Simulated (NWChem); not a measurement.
Isomers of C₄H₄N₂, each optimised at B3LYP/6-31G* with NWChem, gas phase unless a solvent is named. Flexible species stand in one conformer each, which need not be the lowest. Pople sets run with spherical d functions. Relative energies count from the lowest isomer at each level and are electronic, without zero-point energy, on those geometries.

A: C(=C=CC#N)N
B: c1cnccn1
C: C=C/N=C\C#N
D: c1ccncn1

```json
[
 {"quantity": "relative energy, PBE0/def2-SVP (kcal/mol)", "A": "49.6", "B": "4.1", "C": "42.8", "D": "0.0"},
 {"quantity": "relative energy, BLYP/def2-SVP (kcal/mol)", "A": "40.5", "B": "3.2", "C": "31.5", "D": "0.0"},
 {"quantity": "relative energy, Hartree-Fock/def2-SVP (kcal/mol)", "A": "44.0", "B": "6.3", "C": "35.5", "D": "0.0"}
]
```
